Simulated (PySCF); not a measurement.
Screening by computed properties: pick the candidate that meets the target.

Each SMILES stands for a single optimised conformer of the isolated species, non-relativistic unless stated; the electronic structure was computed with PySCF and density fitting.

Dipoles, sizes and rotational constants follow the conformer. The torsions of the flexible species, by atom-mapped SMILES:
- `[CH2:1]=[C:2](/[CH:3]=[CH:4]\[C:5]#[N:6])[CH2:7][CH3:8]`: C1–C2–C3–C4 175°, C1–C2–C7–C8 101°
- `[NH2:1][CH2:2][c:3]1[cH:4][cH:5][cH:6][cH:7][cH:8]1`: N1–C2–C3–C4 -88°, H–N1–C2–C3 58°, H–N1–C2–C3 -57°
- `[F:1][GeH2:2][PH2:3]`: H–P3–Ge2–F1 -179°, H–P3–Ge2–F1 -86°
- `[CH3:1][O:2][SiH2:3][O:4][CH2:5][O:6][SiH3:7]`: C1–O2–Si3–O4 158°, O2–Si3–O4–C5 79°, Si3–O4–C5–O6 141°, O4–C5–O6–Si7 -27°

The conformers of `OB(O)[C@@H]1CCN([SiH3])C1` and `NCC1=C[C@@H]2[C@@H]3[C@H]1[C@H]23` aren't listed.

(1) Wanted: dipole moment below 3 D (wB97X-D/def2-SVPD) and lowest singlet excitation below 5.2 eV (TDDFT wB97X-D/def2-SVPD), at PBE0-D3(BJ)/def2-SVP geometries. Which candidate meets both?
A. `C=C(/C=C\C#N)CC` (C7H9N)
B. `S=P` (HPS)
C. `NCc1ccccc1` (C7H9N)
D. `[F][GeH2][PH2]` (FGeH4P)

(2) Wanted: smallest rotational constant above 2 GHz (PBE0-D3(BJ)/def2-SVP) and HOMO–LUMO gap above 8 eV (wB97X-D/def2-SVPD), at PBE0-D3(BJ)/def2-SVP geometries. Which candidate meets both?
A. `C(=C/C#N)/C(CC)=C` (C7H9N)
B. `NCc1ccccc1` (C7H9N)
C. `[F][GeH2][PH2]` (FGeH4P)
D. `C(O[SiH2]OC)O[SiH3]` (C2H10O3Si2)
E. `P=S` (HPS)

(3) Wanted: static isotropic polarisability above 92 au (wB97X-D/def2-SVPD) and HOMO energy below -8.4 eV (wB97X-D/def2-SVPD), at PBE0-D3(BJ)/def2-SVP geometries. Which candidate meets both?
A. `NCC1=C[C@@H]2[C@@H]3[C@H]1[C@H]23`
B. `[F][GeH2][PH2]`
C. `NCc1ccccc1`
D. `C=C(/C=C\C#N)CC`
E. `OB(O)[C@@H]1CCN([SiH3])C1`

(4) Wanted: electronic spatial extent ⟨r²⟩ about the centre of nuclear charge between 300 bohr² and 1030 bohr² (wB97X-D/def2-SVPD) and vertical ionisation energy below 10 eV (ΔSCF wB97X-D/def2-SVPD), at PBE0-D3(BJ)/def2-SVP geometries. Which candidate meets both?
A. `[F][GeH2][PH2]` (FGeH4P)
B. `NCc1ccccc1` (C7H9N)
C. `S=P` (HPS)
D. `C=C(/C=C\C#N)CC` (C7H9N)

Results:

(1) B. Computed values:
| species | dipole moment | lowest singlet excitation |
| --- | --- | --- |
| NCc1ccccc1 (C7H9N) | 1.28 D | 5.39 eV |
| S=P (HPS) | 1.52 D | 1.53 eV |
| [F][GeH2][PH2] (FGeH4P) | 2.59 D | 6.55 eV |
| C=C(/C=C\C#N)CC (C7H9N) | 4.08 D | 5.09 eV |

(2) C. Computed values:
| species | smallest rotational constant | HOMO–LUMO gap |
| --- | --- | --- |
| C(O[SiH2]OC)O[SiH3] (C2H10O3Si2) | 0.631 GHz | 11.82 eV |
| C(=C/C#N)/C(CC)=C (C7H9N) | 1.153 GHz | 8.57 eV |
| NCc1ccccc1 (C7H9N) | 1.214 GHz | 10.02 eV |
| [F][GeH2][PH2] (FGeH4P) | 2.545 GHz | 11.03 eV |
| P=S (HPS) | 8.084 GHz | 6.74 eV |

(3) D. Computed values:
| species | static isotropic polarisability | HOMO energy |
| --- | --- | --- |
| [F][GeH2][PH2] | 59.1 au | -9.76 eV |
| NCC1=C[C@@H]2[C@@H]3[C@H]1[C@H]23 | 81.7 au | -7.98 eV |
| NCc1ccccc1 | 89.4 au | -8.66 eV |
| C=C(/C=C\C#N)CC | 94.6 au | -8.99 eV |
| OB(O)[C@@H]1CCN([SiH3])C1 | 100.2 au | -8.23 eV |

(4) B. Computed values:
```
                species  electronic spatial extent ⟨r²⟩ about the centre of nuclear charge  vertical ionisation energy
              S=P (HPS)                                                          175 bohr²                     9.37 eV
[F][GeH2][PH2] (FGeH4P)                                                          466 bohr²                    10.19 eV
     NCc1ccccc1 (C7H9N)                                                         1012 bohr²                     8.82 eV
C=C(/C=C\C#N)CC (C7H9N)                                                         1047 bohr²                     9.10 eV
```

Wall time of the runs: PBE0-D3(BJ)/def2-SVP geometry optimisation (5 runs, 3 to 17 atoms), 1.7 s to 9.9 min each; TDDFT wB97X-D/def2-SVPD (7 runs, 3 to 21 atoms), 3.3 s to 5.5 min each. They ran on one thread of Arm Neoverse N1 (where recorded). This isn't a like-for-like benchmark. Some hosts were shared with other jobs.
